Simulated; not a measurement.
Input file:

```yaml
crystal:
  periodic: [false, false, false]
  atoms:
    - {symbol: Si, position_ang: [0.000000, -0.066010, 1.277710]}
    - {symbol: Al, position_ang: [0.000000, 0.014356, -1.367591]}
    - {symbol: H, position_ang: [0.000000, 1.455013, 1.006599]}
basis:
  gaussian: {orbitals: "6-31G*"}
magnetization: {spin_polarized: true, initial_magnetization: 0}
correlation: {method: bccd, electrons: outside_noble_gas}
accuracy: high
```

```sh
$ dft run in.yaml --threads 1 --pin off --events-out ev --progress --plain --max-ram 2393MiB
```

(1) Roughly how long does this take on 1 thread of AMD EPYC 7B13, shared host, and how much host memory?

```
723 factors; integrals over basis functions are off by at most 3.7e-9 eV
mean field evaluation 1: about -14454.8278 eV, gradient 8.2e0 eV
mean field evaluation 2: about -14454.8464 eV, gradient 8.2e0 eV
mean field evaluation 4: about -14456.0120 eV, gradient 9.3e-1 eV
mean field evaluation 8: about -14456.0347 eV, gradient 7.9e-3 eV
mean field evaluation 16: about -14456.2502 eV, gradient 1.4e0 eV
mean field evaluation 32: about -14457.8130 eV, gradient 7.3e-7 eV
mean field evaluation 64: about -14456.6946 eV, gradient 8.9e-5 eV
mean field evaluation 96: about -14454.8278 eV, gradient 8.2e0 eV
mean field evaluation 128: about -14457.1885 eV, gradient 6.2e-4 eV
mean field evaluation 160: about -14457.7327 eV, gradient 4.7e-5 eV
...
cycle  29  -3.50148242 eV  change    6.8e-8 eV  update   1.2e-7
cycle  30  -3.50148235 eV  change    7.6e-8 eV  update   6.1e-8
cycle  31  -3.50148231 eV  change    3.7e-8 eV  update   3.4e-8
cycle  32  -3.50148230 eV  change    9.1e-9 eV  update   2.2e-8
cycle  33  -3.50148230 eV  change    3.3e-9 eV  update   1.4e-8
cycle  34  -3.50148230 eV  change    3.9e-9 eV  update   9.3e-9
cycle  35  -3.50148230 eV  change   3.0e-10 eV  update   4.5e-9
cycle  36  -3.50148230 eV  change  -7.0e-10 eV  update   2.6e-9
cycle  37  -3.50148230 eV  change  -6.5e-10 eV  update   1.3e-9
cycle  38  -3.50148230 eV  change  -1.1e-10 eV  update  7.2e-10
WARN: the results are in doubt because among natural orbitals full CI differs from the method by +0.223 eV
Total energy: -14461.31446201 eV, -531.4435042477 hartree
In doubt: among natural orbitals full CI differs from the method by +0.223 eV
```

Answers

(1) 15 s wall and 0.15 GiB.
